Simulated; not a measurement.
**Solid chlorine: smallest direct gap on the k points sampled by level of theory**

No measured value is used here.

```csv
level (code),value (eV)
LDA,2.31
PBE,2.48
PBEsol,…
r²SCAN,…
B3LYP (VWN-RPA form),4.39
PBE0,4.90
G0W0@PBEsol,5.16 ± 0.005
```

Question: What belongs in the gaps?

Answer: 
- PBEsol, value (eV): 2.41
- r²SCAN, value (eV): 2.86

Computed values are for a static lattice.  A ± on a computed value is a rough bar: the spread of its extrapolation, a floor set from checks against published values, or a statistical error. G0W0@PBEsol: a quasiparticle level at a band edge is in doubt. Values are at the measured cell (atoms relaxed with PBEsol). Cutoffs and k meshes differ between the levels. The program's density-functional and Hartree–Fock values are scalar-relativistic unless marked +SOC, with PAW data made under PBE.
